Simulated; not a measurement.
For Ga2O3 (C2/m, No. 12), PBEsol (plane waves, PAW) gives:

equilibrium volume per atom: 10.56 Å³/atom
formation enthalpy: -1.931 eV/atom

### Question
What does r²SCAN (PAW) give for the same quantities?

### Answer

- equilibrium volume per atom: 10.50 Å³/atom (falls by 0.6 %)
- formation enthalpy: -2.087 eV/atom (moves by -0.156 eV/atom)

Changes are worked out from the printed values.

Unless a cell is named, each level is at its own relaxed cell (PBEsol 10.56, r²SCAN 10.50 Å³/atom).

Caveats: the relaxation could not lower the start's symmetry, so the cell can be a saddle point above a distorted one (PBEsol, r²SCAN). The program's density-functional and Hartree–Fock values are scalar-relativistic unless marked +SOC, with PAW data made under PBE.
